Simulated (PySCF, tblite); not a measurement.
# BH3: changes of charge, part 3 of 4

tblite 0.8.0 and PySCF 2.14.0. Atoms count from 0. Earlier steps stand in the parts before.

## (29) Changes of charge: CCSD(T)/aug-cc-pVTZ

This step combines the energies above: geometries from PBE0-D3(BJ)/ma-def2-SVP, zero-point and thermal terms from PBE0-D3(BJ)/ma-def2-SVP.

The job: settings as JSON, then the geometry in Å.

```
{"job": {"kind": "rx", "dirs": [1, -1], "geom": {"xc": "PBE0", "basis": "ma-def2-SVP", "d3": "d3bj", "grid": 1}, "hess": 1, "level": {"xc": "CCSD(T)", "basis": "aug-cc-pVTZ"}}, "charge": 0, "multiplicity": 1}
B      0.005016     0.002324    -0.011597
H     -0.153098     1.198288    -0.024017
H     -0.951710    -0.732624    -0.016119
H      1.119763    -0.458699     0.005323
```

Output (the driver's rows laid out field by field):

```text
ionisation and electron attachment, CCSD(T)/aug-cc-pVTZ // PBE0-D3(BJ)/ma-def2-SVP

row 1
  change                  oxidation
  charge                  1
  multiplicity            2
  vertical_ev             13.212
  vertical_s2             0.781
  formula                 BH3
  kept                    yes
  pieces                  1
  point_group             C2v
  adiabatic_electronic_ev 12.0855
  adiabatic_ev            11.9606
  free_energy_ev          11.9141
  s2                      0.761
  bonds_moved             0 1 1.206 1.287; 0 2 1.206 1.286; 0 3 1.206 1.19
  spin_on                 0 B 0.479; 1 H 0.28; 2 H 0.275
  charge_moved            0 B 0.307; 1 H 0.269; 2 H 0.269; 3 H 0.155
  vertical_back_ev        10.3931
  relaxation_parent_ev    1.6924
  relaxation_ion_ev       1.1265
  reorganisation_ev       2.8189

row 2
  change                  reduction
  charge                  -1
  multiplicity            2
  vertical_ev             -0.0704
  vertical_s2             0.753
  formula                 BH3
  smiles                  [BH3-]
  kept                    yes
  pieces                  1
  point_group             D3h
  adiabatic_electronic_ev -0.0777
  adiabatic_ev            0.0038
  free_energy_ev          0.0257
  s2                      0.754
  bonds_moved             0 3 1.206 1.227; 0 2 1.206 1.227; 0 1 1.206 1.227
  spin_on                 0 B 1.071
  charge_moved            0 B -0.884
  vertical_back_ev        -0.0421
  relaxation_parent_ev    0.0355
  relaxation_ion_ev       -0.0073
  reorganisation_ev       0.0282
```

Wall time 5.8 min (1 thread of Arm Neoverse V1, shared host); peak memory 8 GiB.

Energy taken up on oxidation, or given off on reduction (eV; adiabatic with zero-point energy):

```csv
change,product,vertical,adiabatic,free energy,reorganisation,⟨S²⟩
oxidation (multiplicity 2),BH3,13.21,11.96,11.91,2.82,0.76
reduction (multiplicity 2),[BH3-],-0.07,0.00,0.03,0.03,0.75
```

On oxidation to multiplicity 2 charge changes most on B0 (+0.31 e), H1 (+0.27 e), H2 (+0.27 e); the spin sits on B0 (0.48), H1 (0.28), H2 (0.28); the bond B0–H1 goes from 1.206 to 1.287 Å.

On reduction to multiplicity 2 charge changes most on B0 (-0.88 e); the spin sits on B0 (1.07); the bond B0–H3 goes from 1.206 to 1.227 Å.

## (30) Single point (BH3): wavefunction

Geometry: PBE0-D3(BJ)/ma-def2-SVP.

The job: settings as JSON, then the geometry in Å.

```
{"job": {"kind": "sp", "xc": "MP2", "basis": "aug-cc-pVTZ", "grid": 2}, "charge": 0, "multiplicity": 1}
B      0.005016     0.002324    -0.011597
H     -0.153098     1.198288    -0.024017
H     -0.951710    -0.732624    -0.016119
H      1.119763    -0.458699     0.005323
```

With the program's defaults for keys left out, this is: wavefunction single point, frozen core, gas phase.

Output:

```text
final grid: 27328 points
cycle   1  E = -26.3829579535  dE = -2.888e-01  |g| = 1.871e-01  |ddm| = 3.095e+00
cycle   2  E = -26.3987521376  dE = -1.579e-02  |g| = 4.726e-02  |ddm| = 5.069e-01
cycle   3  E = -26.3997550365  dE = -1.003e-03  |g| = 9.752e-03  |ddm| = 1.315e-01
cycle   4  E = -26.3998096574  dE = -5.462e-05  |g| = 8.332e-04  |ddm| = 3.902e-02
cycle   5  E = -26.3998101238  dE = -4.664e-07  |g| = 1.276e-04  |ddm| = 3.830e-03
cycle   6  E = -26.3998101360  dE = -1.222e-08  |g| = 1.972e-05  |ddm| = 5.221e-04
cycle   7  E = -26.3998101363  dE = -3.202e-10  |g| = 1.569e-06  |ddm| = 8.276e-05
converged SCF energy = -26.3998101363
E(HF, exact integrals) = -26.3998074310
E(MP2) = -26.5145162585
```

Wall time 1.4 s (1 thread of Arm Neoverse V1, shared host).

## (31) Single point (BH3+ (doublet)): wavefunction

Geometry: PBE0-D3(BJ)/ma-def2-SVP, that of another charge or spin state.

The job: settings as JSON, then the geometry in Å.

```
{"job": {"kind": "sp", "xc": "MP2", "basis": "aug-cc-pVTZ", "grid": 2}, "charge": 1, "multiplicity": 2}
B      0.005016     0.002324    -0.011597
H     -0.153098     1.198288    -0.024017
H     -0.951710    -0.732624    -0.016119
H      1.119763    -0.458699     0.005323
```

With the program's defaults for keys left out, this is: wavefunction single point, frozen core, gas phase.

Output:

```text
final grid: 27328 points
cycle   1  E = -25.9423299663  dE = -3.806e-02  |g| = 5.356e-02  |ddm| = 6.739e-01
cycle   2  E = -25.9451387967  dE = -2.809e-03  |g| = 2.320e-02  |ddm| = 1.817e-01
cycle   3  E = -25.9459801951  dE = -8.414e-04  |g| = 7.401e-03  |ddm| = 1.185e-01
cycle   4  E = -25.9461043561  dE = -1.242e-04  |g| = 2.728e-03  |ddm| = 4.218e-02
cycle   5  E = -25.9461277683  dE = -2.341e-05  |g| = 1.255e-03  |ddm| = 1.715e-02
cycle   6  E = -25.9461347057  dE = -6.937e-06  |g| = 6.836e-04  |ddm| = 1.059e-02
cycle   7  E = -25.9461377486  dE = -3.043e-06  |g| = 5.345e-04  |ddm| = 6.884e-03
cycle   8  E = -25.9461397090  dE = -1.960e-06  |g| = 5.141e-04  |ddm| = 4.669e-03
cycle   9  E = -25.9461427509  dE = -3.042e-06  |g| = 5.145e-04  |ddm| = 6.988e-03
cycle  10  E = -25.9461404340  dE =  2.317e-06  |g| = 5.126e-04  |ddm| = 5.318e-03
cycle  11  E = -25.9461346314  dE =  5.803e-06  |g| = 5.095e-04  |ddm| = 1.341e-02
cycle  12  E = -25.9460662959  dE =  6.834e-05  |g| = 1.175e-03  |ddm| = 1.665e-01
cycle  13  E = -25.9460202227  dE =  4.607e-05  |g| = 3.120e-03  |ddm| = 1.104e-01
cycle  14  E = -25.9460454421  dE = -2.522e-05  |g| = 1.759e-03  |ddm| = 5.535e-02
cycle  15  E = -25.9460436255  dE =  1.817e-06  |g| = 1.696e-03  |ddm| = 6.856e-03
cycle  16  E = -25.9459971991  dE =  4.643e-05  |g| = 2.715e-03  |ddm| = 1.781e-01
cycle  17  E = -25.9459381911  dE =  5.901e-05  |g| = 6.731e-03  |ddm| = 1.700e-01
cycle  18  E = -25.9459945801  dE = -5.639e-05  |g| = 1.829e-03  |ddm| = 7.807e-02
cycle  19  E = -25.9459987462  dE = -4.166e-06  |g| = 7.582e-04  |ddm| = 1.076e-02
cycle  20  E = -25.9459978966  dE =  8.497e-07  |g| = 7.240e-04  |ddm| = 4.348e-02
cycle  21  E = -25.9459985826  dE = -6.860e-07  |g| = 1.592e-04  |ddm| = 3.142e-03
cycle  22  E = -25.9459986054  dE = -2.274e-08  |g| = 8.773e-05  |ddm| = 3.184e-03
cycle  23  E = -25.9459986154  dE = -1.010e-08  |g| = 3.291e-06  |ddm| = 9.080e-04
cycle  24  E = -25.9459986155  dE = -1.088e-11  |g| = 3.600e-07  |ddm| = 4.247e-05
converged SCF energy = -25.9459986155
E(HF, exact integrals) = -25.9459957651
E(MP2) = -26.0295999863
```

Run time: 2.8 s. Hardware: 1 thread of Arm Neoverse V1, shared host.

## (32) Single point (BH₃): wavefunction

Geometry: PBE0-D3(BJ)/ma-def2-SVP, that of another charge or spin state.

The job: settings as JSON, then the geometry in Å.

```
{"job": {"kind": "sp", "xc": "MP2", "basis": "aug-cc-pVTZ", "grid": 2}, "charge": 0, "multiplicity": 1}
B      0.226007    -0.086139    -0.019963
H     -0.483860     0.987748    -0.041536
H     -1.031754    -0.353328    -0.021206
H      1.330012    -0.529464    -0.009407
```

Method: wavefunction single point, frozen core, gas phase.

Output:

```text
final grid: 27328 points
cycle   1  E = -26.3075032047  dE = -2.488e-01  |g| = 2.047e-01  |ddm| = 2.998e+00
cycle   2  E = -26.3284307823  dE = -2.093e-02  |g| = 5.536e-02  |ddm| = 5.835e-01
cycle   3  E = -26.3297936120  dE = -1.363e-03  |g| = 1.361e-02  |ddm| = 1.451e-01
cycle   4  E = -26.3299093126  dE = -1.157e-04  |g| = 1.165e-03  |ddm| = 5.728e-02
cycle   5  E = -26.3299103712  dE = -1.059e-06  |g| = 2.776e-04  |ddm| = 5.989e-03
cycle   6  E = -26.3299104434  dE = -7.220e-08  |g| = 5.986e-05  |ddm| = 1.388e-03
cycle   7  E = -26.3299104469  dE = -3.510e-09  |g| = 7.575e-06  |ddm| = 3.014e-04
converged SCF energy = -26.3299104469
E(HF, exact integrals) = -26.3299117801
E(MP2) = -26.4504560094
```

Wall time 1.4 s (1 thread of Arm Neoverse V1, shared host).

## (33) Single point (BH3+ (doublet)): wavefunction

Geometry: PBE0-D3(BJ)/ma-def2-SVP.

The job: settings as JSON, then the geometry in Å.

```
{"job": {"kind": "sp", "xc": "MP2", "basis": "aug-cc-pVTZ", "grid": 2}, "charge": 1, "multiplicity": 2}
B      0.226007    -0.086139    -0.019963
H     -0.483860     0.987748    -0.041536
H     -1.031754    -0.353328    -0.021206
H      1.330012    -0.529464    -0.009407
```

Level: wavefunction single point, frozen core, gas phase.

Output:

```text
final grid: 27328 points
cycle   1  E = -25.9859932705  dE = -3.337e-02  |g| = 4.225e-02  |ddm| = 5.547e-01
cycle   2  E = -25.9876011250  dE = -1.608e-03  |g| = 1.521e-02  |ddm| = 1.214e-01
cycle   3  E = -25.9878825670  dE = -2.814e-04  |g| = 4.050e-03  |ddm| = 6.181e-02
cycle   4  E = -25.9879095207  dE = -2.695e-05  |g| = 1.551e-03  |ddm| = 1.831e-02
cycle   5  E = -25.9879149531  dE = -5.432e-06  |g| = 4.388e-04  |ddm| = 8.589e-03
cycle   6  E = -25.9879153843  dE = -4.312e-07  |g| = 4.772e-05  |ddm| = 2.902e-03
cycle   7  E = -25.9879153881  dE = -3.809e-09  |g| = 1.611e-05  |ddm| = 2.344e-04
converged SCF energy = -25.9879153881
E(HF, exact integrals) = -25.9879174270
E(MP2) = -26.0728832895
```

Wall time 2.5 s (1 thread of Arm Neoverse V1, shared host).

## (34) Single point (BH3− (doublet)): wavefunction

Geometry: PBE0-D3(BJ)/ma-def2-SVP, that of another charge or spin state.

The job: settings as JSON, then the geometry in Å.

```
{"job": {"kind": "sp", "xc": "MP2", "basis": "aug-cc-pVTZ", "grid": 2}, "charge": -1, "multiplicity": 2}
B      0.005016     0.002324    -0.011597
H     -0.153098     1.198288    -0.024017
H     -0.951710    -0.732624    -0.016119
H      1.119763    -0.458699     0.005323
```

Method: wavefunction single point, frozen core, gas phase.

Output:

```text
final grid: 27328 points
cycle   1  E = -26.3725146707  dE = -2.763e-03  |g| = 1.542e-02  |ddm| = 1.998e-01
cycle   2  E = -26.3731314219  dE = -6.168e-04  |g| = 9.789e-03  |ddm| = 7.929e-02
cycle   3  E = -26.3734084193  dE = -2.770e-04  |g| = 7.200e-03  |ddm| = 4.066e-02
cycle   4  E = -26.3740960505  dE = -6.876e-04  |g| = 3.367e-03  |ddm| = 1.564e-01
cycle   5  E = -26.3742517606  dE = -1.557e-04  |g| = 8.745e-04  |ddm| = 1.039e-01
cycle   6  E = -26.3742565938  dE = -4.833e-06  |g| = 2.477e-04  |ddm| = 1.609e-02
cycle   7  E = -26.3742567766  dE = -1.827e-07  |g| = 8.903e-05  |ddm| = 2.578e-03
cycle   8  E = -26.3742567924  dE = -1.580e-08  |g| = 3.010e-05  |ddm| = 7.971e-04
cycle   9  E = -26.3742567972  dE = -4.826e-09  |g| = 8.662e-06  |ddm| = 3.955e-04
converged SCF energy = -26.3742567972
E(HF, exact integrals) = -26.3742415063
E(MP2) = -26.5083028818
```

Run time: 3.1 s. Hardware: 1 thread of Arm Neoverse V1, shared host.

## (35) Single point (BH3): wavefunction

Geometry: PBE0-D3(BJ)/ma-def2-SVP, that of another charge or spin state.

The job: settings as JSON, then the geometry in Å.

```
{"job": {"kind": "sp", "xc": "MP2", "basis": "aug-cc-pVTZ", "grid": 2}, "charge": 0, "multiplicity": 1}
B      0.009431     0.005065    -0.030808
H     -0.166454     1.218026     0.018241
H     -0.951408    -0.756937    -0.002987
H      1.148849    -0.447329    -0.076654
```

Level: wavefunction single point, frozen core, gas phase.

Output:

```text
final grid: 27328 points
cycle   1  E = -26.3805760614  dE = -3.147e-01  |g| = 1.894e-01  |ddm| = 3.037e+00
cycle   2  E = -26.3970943299  dE = -1.652e-02  |g| = 4.834e-02  |ddm| = 5.125e-01
cycle   3  E = -26.3981592976  dE = -1.065e-03  |g| = 1.038e-02  |ddm| = 1.321e-01
cycle   4  E = -26.3982229719  dE = -6.367e-05  |g| = 8.811e-04  |ddm| = 4.146e-02
cycle   5  E = -26.3982235030  dE = -5.311e-07  |g| = 1.389e-04  |ddm| = 3.976e-03
cycle   6  E = -26.3982235178  dE = -1.472e-08  |g| = 2.102e-05  |ddm| = 5.449e-04
cycle   7  E = -26.3982235181  dE = -3.660e-10  |g| = 1.604e-06  |ddm| = 8.735e-05
converged SCF energy = -26.3982235181
E(HF, exact integrals) = -26.3982205710
E(MP2) = -26.5129577265
```

Wall time 1.4 s (1 thread of Arm Neoverse V1, shared host).

## (36) Single point (BH₃− (doublet), [BH3-]): wavefunction

Geometry: PBE0-D3(BJ)/ma-def2-SVP.

The job: settings as JSON, then the geometry in Å.

```
{"job": {"kind": "sp", "xc": "MP2", "basis": "aug-cc-pVTZ", "grid": 2}, "charge": -1, "multiplicity": 2}
B      0.009431     0.005065    -0.030808
H     -0.166454     1.218026     0.018241
H     -0.951408    -0.756937    -0.002987
H      1.148849    -0.447329    -0.076654
```

Method: wavefunction single point, frozen core, gas phase.

Output:

```text
final grid: 27328 points
cycle   1  E = -26.3714613209  dE = -2.928e-03  |g| = 1.599e-02  |ddm| = 2.008e-01
cycle   2  E = -26.3721336457  dE = -6.723e-04  |g| = 1.029e-02  |ddm| = 9.495e-02
cycle   3  E = -26.3724351012  dE = -3.015e-04  |g| = 7.607e-03  |ddm| = 4.863e-02
cycle   4  E = -26.3732210673  dE = -7.860e-04  |g| = 3.653e-03  |ddm| = 1.970e-01
cycle   5  E = -26.3734101893  dE = -1.891e-04  |g| = 1.058e-03  |ddm| = 1.349e-01
cycle   6  E = -26.3734192490  dE = -9.060e-06  |g| = 3.976e-04  |ddm| = 3.616e-02
cycle   7  E = -26.3734207259  dE = -1.477e-06  |g| = 2.491e-04  |ddm| = 1.786e-02
cycle   8  E = -26.3734220048  dE = -1.279e-06  |g| = 1.715e-04  |ddm| = 2.343e-02
cycle   9  E = -26.3734230482  dE = -1.043e-06  |g| = 1.052e-04  |ddm| = 2.881e-02
cycle  10  E = -26.3734235453  dE = -4.970e-07  |g| = 4.923e-05  |ddm| = 2.762e-02
cycle  11  E = -26.3734236211  dE = -7.584e-08  |g| = 1.727e-05  |ddm| = 1.241e-02
cycle  12  E = -26.3734236251  dE = -3.989e-09  |g| = 2.593e-06  |ddm| = 2.787e-03
converged SCF energy = -26.3734236251
E(HF, exact integrals) = -26.3734069807
E(MP2) = -26.5080573039
```

Run time: 3.2 s. Hardware: 1 thread of Arm Neoverse V1, shared host.

## (37) Changes of charge: MP2/aug-cc-pVTZ

This step combines the energies above: geometries from PBE0-D3(BJ)/ma-def2-SVP, zero-point and thermal terms from PBE0-D3(BJ)/ma-def2-SVP.

The job: settings as JSON, then the geometry in Å.

```
{"job": {"kind": "rx", "dirs": [1, -1], "geom": {"xc": "PBE0", "basis": "ma-def2-SVP", "d3": "d3bj", "grid": 1}, "hess": 1, "level": {"xc": "MP2", "basis": "aug-cc-pVTZ"}}, "charge": 0, "multiplicity": 1}
B      0.005016     0.002324    -0.011597
H     -0.153098     1.198288    -0.024017
H     -0.951710    -0.732624    -0.016119
H      1.119763    -0.458699     0.005323
```

Output (the driver's rows laid out field by field):

```text
ionisation and electron attachment, MP2/aug-cc-pVTZ // PBE0-D3(BJ)/ma-def2-SVP

row 1
  change                  oxidation
  charge                  1
  multiplicity            2
  vertical_ev             13.1952
  vertical_s2             0.781
  formula                 BH3
  kept                    yes
  pieces                  1
  point_group             C2v
  adiabatic_electronic_ev 12.0174
  adiabatic_ev            11.8925
  free_energy_ev          11.846
  s2                      0.761
  bonds_moved             0 1 1.206 1.287; 0 2 1.206 1.286; 0 3 1.206 1.19
  spin_on                 0 B 0.479; 1 H 0.28; 2 H 0.275
  charge_moved            0 B 0.307; 1 H 0.269; 2 H 0.269; 3 H 0.155
  vertical_back_ev        10.2743
  relaxation_parent_ev    1.7432
  relaxation_ion_ev       1.1778
  reorganisation_ev       2.921

row 2
  change                  reduction
  charge                  -1
  multiplicity            2
  vertical_ev             -0.1691
  vertical_s2             0.753
  formula                 BH3
  smiles                  [BH3-]
  kept                    yes
  pieces                  1
  point_group             D3h
  adiabatic_electronic_ev -0.1758
  adiabatic_ev            -0.0943
  free_energy_ev          -0.0724
  s2                      0.754
  bonds_moved             0 3 1.206 1.227; 0 2 1.206 1.227; 0 1 1.206 1.227
  spin_on                 0 B 1.071
  charge_moved            0 B -0.884
  vertical_back_ev        -0.1333
  relaxation_parent_ev    0.0424
  relaxation_ion_ev       -0.0067
  reorganisation_ev       0.0357
```

Wall time 16 s (1 thread of Arm Neoverse V1, shared host).

Energy taken up on oxidation, or given off on reduction (eV; adiabatic with zero-point energy):

```csv
change,product,vertical,adiabatic,free energy,reorganisation,⟨S²⟩
oxidation (multiplicity 2),BH3,13.20,11.89,11.85,2.92,0.76
reduction (multiplicity 2),[BH3-],-0.17,-0.09,-0.07,0.04,0.75
```

On oxidation to multiplicity 2 charge changes most on B0 (+0.31 e), H1 (+0.27 e), H2 (+0.27 e); the spin sits on B0 (0.48), H1 (0.28), H2 (0.28); the bond B0–H1 goes from 1.206 to 1.287 Å.

On reduction to multiplicity 2 charge changes most on B0 (-0.88 e); the spin sits on B0 (1.07); the bond B0–H3 goes from 1.206 to 1.227 Å.

## (38) Single point (BH₃): HF/aug-cc-pVTZ

Geometry: PBE0-D3(BJ)/ma-def2-SVP.

The job: settings as JSON, then the geometry in Å.

```
{"job": {"kind": "sp", "xc": "HF", "basis": "aug-cc-pVTZ", "grid": 2}, "charge": 0, "multiplicity": 1}
B      0.005016     0.002324    -0.011597
H     -0.153098     1.198288    -0.024017
H     -0.951710    -0.732624    -0.016119
H      1.119763    -0.458699     0.005323
```

Output:

```text
final grid: 27328 points
cycle   1  E = -26.3829579535  dE = -2.888e-01  |g| = 1.871e-01  |ddm| = 3.095e+00
cycle   2  E = -26.3987521376  dE = -1.579e-02  |g| = 4.726e-02  |ddm| = 5.069e-01
cycle   3  E = -26.3997550365  dE = -1.003e-03  |g| = 9.752e-03  |ddm| = 1.315e-01
cycle   4  E = -26.3998096574  dE = -5.462e-05  |g| = 8.332e-04  |ddm| = 3.902e-02
cycle   5  E = -26.3998101238  dE = -4.664e-07  |g| = 1.276e-04  |ddm| = 3.830e-03
cycle   6  E = -26.3998101360  dE = -1.222e-08  |g| = 1.972e-05  |ddm| = 5.221e-04
cycle   7  E = -26.3998101363  dE = -3.202e-10  |g| = 1.569e-06  |ddm| = 8.276e-05
converged SCF energy = -26.3998101363
```

It took 0.16 s on 1 thread of Arm Neoverse V1, shared host.

## (39) Single point (BH3+ (doublet)): HF/aug-cc-pVTZ

Geometry: PBE0-D3(BJ)/ma-def2-SVP, that of another charge or spin state.

The job: settings as JSON, then the geometry in Å.

```
{"job": {"kind": "sp", "xc": "HF", "basis": "aug-cc-pVTZ", "grid": 2}, "charge": 1, "multiplicity": 2}
B      0.005016     0.002324    -0.011597
H     -0.153098     1.198288    -0.024017
H     -0.951710    -0.732624    -0.016119
H      1.119763    -0.458699     0.005323
```

Output:

```text
final grid: 27328 points
cycle   1  E = -25.9423299663  dE = -3.806e-02  |g| = 5.356e-02  |ddm| = 6.739e-01
cycle   2  E = -25.9451387967  dE = -2.809e-03  |g| = 2.320e-02  |ddm| = 1.817e-01
cycle   3  E = -25.9459801951  dE = -8.414e-04  |g| = 7.401e-03  |ddm| = 1.185e-01
cycle   4  E = -25.9461043561  dE = -1.242e-04  |g| = 2.728e-03  |ddm| = 4.218e-02
cycle   5  E = -25.9461277683  dE = -2.341e-05  |g| = 1.255e-03  |ddm| = 1.715e-02
cycle   6  E = -25.9461347057  dE = -6.937e-06  |g| = 6.836e-04  |ddm| = 1.059e-02
cycle   7  E = -25.9461377486  dE = -3.043e-06  |g| = 5.345e-04  |ddm| = 6.884e-03
cycle   8  E = -25.9461397090  dE = -1.960e-06  |g| = 5.141e-04  |ddm| = 4.669e-03
cycle   9  E = -25.9461427509  dE = -3.042e-06  |g| = 5.145e-04  |ddm| = 6.988e-03
cycle  10  E = -25.9461404340  dE =  2.317e-06  |g| = 5.126e-04  |ddm| = 5.318e-03
cycle  11  E = -25.9461346314  dE =  5.803e-06  |g| = 5.095e-04  |ddm| = 1.341e-02
cycle  12  E = -25.9460662959  dE =  6.834e-05  |g| = 1.175e-03  |ddm| = 1.665e-01
cycle  13  E = -25.9460202227  dE =  4.607e-05  |g| = 3.120e-03  |ddm| = 1.104e-01
cycle  14  E = -25.9460454421  dE = -2.522e-05  |g| = 1.759e-03  |ddm| = 5.535e-02
cycle  15  E = -25.9460436255  dE =  1.817e-06  |g| = 1.696e-03  |ddm| = 6.856e-03
cycle  16  E = -25.9459971991  dE =  4.643e-05  |g| = 2.715e-03  |ddm| = 1.781e-01
cycle  17  E = -25.9459381911  dE =  5.901e-05  |g| = 6.731e-03  |ddm| = 1.700e-01
cycle  18  E = -25.9459945801  dE = -5.639e-05  |g| = 1.829e-03  |ddm| = 7.807e-02
cycle  19  E = -25.9459987462  dE = -4.166e-06  |g| = 7.582e-04  |ddm| = 1.076e-02
cycle  20  E = -25.9459978966  dE =  8.497e-07  |g| = 7.240e-04  |ddm| = 4.348e-02
cycle  21  E = -25.9459985826  dE = -6.860e-07  |g| = 1.592e-04  |ddm| = 3.142e-03
cycle  22  E = -25.9459986054  dE = -2.274e-08  |g| = 8.773e-05  |ddm| = 3.184e-03
cycle  23  E = -25.9459986154  dE = -1.010e-08  |g| = 3.291e-06  |ddm| = 9.080e-04
cycle  24  E = -25.9459986155  dE = -1.088e-11  |g| = 3.600e-07  |ddm| = 4.247e-05
converged SCF energy = -25.9459986155
```

Wall time 0.47 s (1 thread of Arm Neoverse V1, shared host).

## (40) Single point (BH₃): HF/aug-cc-pVTZ

Geometry: PBE0-D3(BJ)/ma-def2-SVP, that of another charge or spin state.

The job: settings as JSON, then the geometry in Å.

```
{"job": {"kind": "sp", "xc": "HF", "basis": "aug-cc-pVTZ", "grid": 2}, "charge": 0, "multiplicity": 1}
B      0.226007    -0.086139    -0.019963
H     -0.483860     0.987748    -0.041536
H     -1.031754    -0.353328    -0.021206
H      1.330012    -0.529464    -0.009407
```

Output:

```text
final grid: 27328 points
cycle   1  E = -26.3075032047  dE = -2.488e-01  |g| = 2.047e-01  |ddm| = 2.998e+00
cycle   2  E = -26.3284307823  dE = -2.093e-02  |g| = 5.536e-02  |ddm| = 5.835e-01
cycle   3  E = -26.3297936120  dE = -1.363e-03  |g| = 1.361e-02  |ddm| = 1.451e-01
cycle   4  E = -26.3299093126  dE = -1.157e-04  |g| = 1.165e-03  |ddm| = 5.728e-02
cycle   5  E = -26.3299103712  dE = -1.059e-06  |g| = 2.776e-04  |ddm| = 5.989e-03
cycle   6  E = -26.3299104434  dE = -7.220e-08  |g| = 5.986e-05  |ddm| = 1.388e-03
cycle   7  E = -26.3299104469  dE = -3.510e-09  |g| = 7.575e-06  |ddm| = 3.014e-04
converged SCF energy = -26.3299104469
```

Run time: 0.16 s. Hardware: 1 thread of Arm Neoverse V1, shared host.

## (41) Single point (BH3+ (doublet)): HF/aug-cc-pVTZ

Geometry: PBE0-D3(BJ)/ma-def2-SVP.

The job: settings as JSON, then the geometry in Å.

```
{"job": {"kind": "sp", "xc": "HF", "basis": "aug-cc-pVTZ", "grid": 2}, "charge": 1, "multiplicity": 2}
B      0.226007    -0.086139    -0.019963
H     -0.483860     0.987748    -0.041536
H     -1.031754    -0.353328    -0.021206
H      1.330012    -0.529464    -0.009407
```

Output:

```text
final grid: 27328 points
cycle   1  E = -25.9859932705  dE = -3.337e-02  |g| = 4.225e-02  |ddm| = 5.547e-01
cycle   2  E = -25.9876011250  dE = -1.608e-03  |g| = 1.521e-02  |ddm| = 1.214e-01
cycle   3  E = -25.9878825670  dE = -2.814e-04  |g| = 4.050e-03  |ddm| = 6.181e-02
cycle   4  E = -25.9879095207  dE = -2.695e-05  |g| = 1.551e-03  |ddm| = 1.831e-02
cycle   5  E = -25.9879149531  dE = -5.432e-06  |g| = 4.388e-04  |ddm| = 8.589e-03
cycle   6  E = -25.9879153843  dE = -4.312e-07  |g| = 4.772e-05  |ddm| = 2.902e-03
cycle   7  E = -25.9879153881  dE = -3.809e-09  |g| = 1.611e-05  |ddm| = 2.344e-04
converged SCF energy = -25.9879153881
```

Run time: 0.19 s. Hardware: 1 thread of Arm Neoverse V1, shared host.

(Continued in part 4 of 4.)
